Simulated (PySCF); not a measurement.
**C2H6S2 (1,2-ethanedithiol): levels of theory compared**

Aim: a comparison of 4 runs (HF/STO-3G, HF/3-21G, B3LYP/6-31G*, SCS-MP2/cc-pVDZ) of C2H6S2 (1,2-ethanedithiol). The job is set up through a Python script.

The results are computed with PySCF 2.14.0.

3 further runs of the same task are left out: 3 set aside as unsound or not needed.

### Step 1. Starting point

C2H6S2 has 10 atoms, charge 0, and is taken as a singlet. As SMILES, `SCCS`. The shape is that of a PBE0-D4/def2-TZVP optimisation. This is a higher conformer, about 10 kJ/mol above the lowest found by a separate search.

Bond lengths: S1–C2 1.819 Å, C2–C3 1.514 Å, C3–S4 1.810 Å, S1–H5 1.342 Å, C2–H6 1.092 Å, C2–H7 1.093 Å, C3–H8 1.092 Å, C3–H9 1.092 Å, S4–H10 1.343 Å. Some angles: S1–C2–C3 110.7°, C2–C3–S4 114.4°, S1–C2–H6 108.8°, S1–C2–H7 109.6°, C3–C2–H6 109.2°, C3–C2–H7 110.3°, C2–S1–H5 95.6°, C2–C3–H8 110.2°, C2–C3–H9 110.1°, S4–C3–H8 104.5°.

### Step 2. A single-point energy at HF/STO-3G (run 1)

Input file job.py:

```python
from pyscf import gto, scf

mol = gto.Mole()
mol.atom = '''
S     -2.566966     0.830648    -2.432682
C     -0.508355     1.188638     0.296611
C      0.574609    -1.338588     1.086309
S      2.256182    -2.991588    -1.390687
H     -4.079068     2.785891    -1.862061
H     -1.605681     1.972987     1.857960
H      1.013328     2.510463    -0.150781
H     -0.944901    -2.626927     1.625750
H      1.811227    -1.099953     2.721451
H      4.049645    -1.231497    -1.751852
'''
mol.verbose = 3
mol.unit = 'bohr'
mol.max_memory = 1860
mol.basis = 'sto-3g'
mol.build()

calc0 = scf.RHF(mol)
calc0.conv_tol = 1e-10
calc0.kernel()
if not calc0.converged:
    calc0 = calc0.newton().run(calc0.mo_coeff, calc0.mo_occ)

e_tot = calc0.e_tot
print('Final energy', e_tot)
```

The run is started by

```
OMP_NUM_THREADS=1 python job.py
```

Output:

```text
converged SCF energy = -864.641990965204
Final energy -864.6419909652037
```

It took 1.2 s on 1 thread of Intel Xeon at 2.70GHz, shared host; peak memory 0.1 GiB.

### Step 3. A single-point energy at HF/3-21G (run 2)

Input file start.xyz:

```xyz
10
C2H6S2
S     -1.358380     0.439560    -1.287320
C     -0.269010     0.629000     0.156960
C      0.304070    -0.708350     0.574850
S      1.193920    -1.583080    -0.735920
H     -2.158550     1.474230    -0.985360
H     -0.849690     1.044060     0.983190
H      0.536230     1.328480    -0.079790
H     -0.500020    -1.390110     0.860310
H      0.958460    -0.582070     1.440130
H      2.142980    -0.651680    -0.927040
```

Input file run.py:

```python
from pyscf import gto

mol = gto.M(
    atom='start.xyz',
    verbose=3,
    max_memory=1860,
    basis='3-21g',
    spin=0,
)

hf = mol.RHF()
hf.conv_tol = 1e-10
hf.kernel()
if not hf.converged:
    hf = hf.newton().run(hf.mo_coeff, hf.mo_occ)

energy = hf.e_tot
print('Final energy', energy)
```

The run is started by

```
OMP_NUM_THREADS=1 python run.py
```

Output:

```text
converged SCF energy = -869.890837757532
Final energy -869.8908377575319
```

Wall time 1.6 s (1 thread of Intel Xeon at 2.70GHz, shared host); peak memory 0.13 GiB.

Run 3 isn't shown in full; the table further down has it.

### Step 4. A single-point energy at SCS-MP2/cc-pVDZ (run 4)

Input file input.py:

```python
from pyscf import gto, scf, mp

system = gto.Mole()
system.atom = '''
S     -1.358380     0.439560    -1.287320
C     -0.269010     0.629000     0.156960
C      0.304070    -0.708350     0.574850
S      1.193920    -1.583080    -0.735920
H     -2.158550     1.474230    -0.985360
H     -0.849690     1.044060     0.983190
H      0.536230     1.328480    -0.079790
H     -0.500020    -1.390110     0.860310
H      0.958460    -0.582070     1.440130
H      2.142980    -0.651680    -0.927040
'''
system.verbose = 4
system.basis = 'cc-pvdz'
system.spin = 0
system.max_memory = 1860
system.build()

calc0 = scf.RHF(system)
calc0.conv_tol = 1e-10
calc0.kernel()
if not calc0.converged:
    calc0 = calc0.newton().run(calc0.mo_coeff, calc0.mo_occ)

pt = mp.MP2(calc0, frozen=12).run()
e_tot = calc0.e_tot + 1.2 * pt.e_corr_os + pt.e_corr_ss / 3
print('E(%s) = %.9f' % ('SCS-MP2', e_tot))
```

The run is started by

```
OMP_NUM_THREADS=1 python input.py
```

Output:

```text
PySCF version 2.14.0

[... 66 lines left out ...]
converged SCF energy = -874.288473887186
[... 1 line left out ...]
******** <class 'pyscf.mp.mp2.RMP2'> ********
nocc = 13, nmo = 82
frozen orbitals 12
E(RMP2) = -874.847913998625  E_corr = -0.559440111439264
E(SCS-RMP2) = -874.844183049382  E_corr = -0.55570916219583
E_corr(same-spin) = -0.133406505613023
E_corr(oppo-spin) = -0.426033605826241
E(SCS-MP2) = -874.844183049
```

Wall time 5.4 s (1 thread of Intel Xeon at 2.70GHz, shared host); peak memory 0.23 GiB.

### Step 5. The series

```
run                               level  integration grid  frozen core orbitals  energy (Eh)  dipole moment (D) of the reference  HOMO energy (eV)  LUMO energy (eV)  wall time
  1                           HF/STO-3G                 –                     –  -864.641991                                1.92             -6.92             11.80      1.2 s
  2                            HF/3-21G                 –                     –  -869.890838                                3.69             -9.75              4.76      1.6 s
  3  B3LYP/6-31G* (spherical functions)                 5                     –  -876.184523                                3.06             -6.36              0.45       27 s
  4                     SCS-MP2/cc-pVDZ                 –                    12  -874.844183                                2.99             -9.52              3.94      5.4 s
```

### Step 6. Outcome

| quantity | value |
| --- | --- |
| run 4: total energy | -874.84418 Eh |
| run 4: dipole moment (Hartree–Fock density) | 2.99 D |
| run 4: HOMO energy (Hartree–Fock orbitals) | -9.52 eV |
| run 4: LUMO energy (Hartree–Fock orbitals) | 3.94 eV |
| run 4: HOMO–LUMO gap (Hartree–Fock orbitals) | 13.46 eV |
| run 4: correlation energy (12 core orbitals frozen) | -555.7 mEh |

What this shows: Over runs 1, 2, 3 the dipole moment (its size) runs from 1.92 D (HF/STO-3G) to 3.69 D (HF/3-21G). Over runs 1, 2, 3 the HOMO–LUMO gap runs from 6.81 eV (B3LYP/6-31G*) to 18.72 eV (HF/STO-3G). The two ends differ in method and basis. In run 1 the basis is minimal, so the values are rough. All runs together took 36 s, the longest 27 s.
